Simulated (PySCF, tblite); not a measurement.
Isomers of C4H9O2 (doublet state), one GFN2-xTB conformer each. Single-point energies are computed at B3LYP/pcH-1 (PySCF, gas phase, no added dispersion term), electronic only. GFN2-xTB treats the open shell by occupation alone, and not every SCF solution was tested for stability.

| SMILES | GFN2-xTB relative energy (kcal/mol) |
| --- | --- |
| COCC[CH]O | 0.0 |
| C[C@H](O)[CH]CO | 2.5 |

Conformers: `[CH3:1][O:2][CH2:3][CH2:4][CH:5][OH:6]` (doublet state) with C1–O2–C3–C4 180°, O2–C3–C4–C5 67°, C3–C4–C5–O6 -54°, C4–C5–O6–H 16°; `[CH3:1][C@H:2]([OH:3])[CH:4][CH2:5][OH:6]` (doublet state) with C1–C2–O3–H -59°, C1–C2–C4–C5 -179°, C2–C4–C5–O6 0°, C4–C5–O6–H -34°.

Problem. What does B3LYP/pcH-1 give for the same structures?

Solution. 
```
         SMILES  B3LYP/pcH-1 E (Eh)  B3LYP/pcH-1 (kcal/mol)  GFN2-xTB (kcal/mol)  point group
C[C@H](O)[CH]CO          -308.24925                     0.0                  2.5           C1
      COCC[CH]O          -308.24518                     2.6                  0.0           C1
```

GFN2-xTB puts COCC[CH]O lowest instead. Neighbours under 5.0 kcal/mol apart (C[C@H](O)[CH]CO and COCC[CH]O) can change places with a better method, another conformer or zero-point energy.

Problem. What happens when harmonic zero-point energies from GFN2-xTB frequencies are added?

Solution. 
| SMILES | ZPE (kcal/mol) | electronic (kcal/mol) | with ZPE (kcal/mol) |
| --- | --- | --- | --- |
| C[C@H](O)[CH]CO | 77.1 | 0.0 | 0.0 |
| COCC[CH]O | 77.9 | 2.6 | 3.3 |

The zero-point energies span 0.8 kcal/mol. The order is unchanged.

Problem. As an exercise, what shares would exp(−E/RT) give at 298.15 K from these electronic energies alone (no entropy, no degeneracies)?

Solution. RT = 0.592 kcal/mol: C[C@H](O)[CH]CO 98.7 %, COCC[CH]O 1.3 %.

Wall time of the runs with 15 atoms in the input: PySCF (2 runs), 39 to 44 s each. They ran on one thread of Arm Neoverse V2. The hosts were shared with other jobs.
